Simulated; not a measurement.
Reaction: CH5N (methanamine, SMILES CN) → CH4N (SMILES [CH2]N, doublet) + H (doublet) (the C-H bond breaks)
Each species at its own B3LYP-D3(BJ)/def2-TZVP minimum.

Quantity: bond dissociation energy (0 K, harmonic B3LYP-D3(BJ) zero-point energies), in kJ/mol. Radicals and triplets start from unrestricted determinants; spin-orbit coupling is neglected. CBS(X,Y): correlation extrapolated as X^-3, Hartree-Fock from the larger set (Q,5: extrapolated as (X+1)exp(-9√X)). A bracket is a step between two methods taken in the basis named. The functionals are non-relativistic, so their misses hold any scalar relativity. Double hybrids freeze cores in their MP2 part. 'core' is core correlation in cc-pwCVTZ, 'X2C' scalar relativity in cc-pVTZ-DK, both at CCSD(T). Where a partner has so few electrons that a lower coupled-cluster level is exact, that level stands in.

CCSD(T)/CBS(cc-pVQZ,cc-pV5Z) + [CCSDT(Q) - CCSD(T)]/cc-pVDZ + core + X2C gives 382.6 kJ/mol.

**Question.** What does PBE/def2-TZVPD give here, and how do the other levels compare?

**Answer.** PBE gives 359.2 kJ/mol, 23.4 kJ/mol below it. Differences of the others: PBE0/def2-TZVPD -20.3; B2PLYP/def2-TZVPD -13.7; CCSD(T)/CBS(cc-pVQZ,cc-pV5Z) + core + X2C 0.2 kJ/mol. Nearer than PBE: PBE0/def2-TZVPD, B2PLYP/def2-TZVPD, CCSD(T)/CBS(cc-pVQZ,cc-pV5Z) + core + X2C.
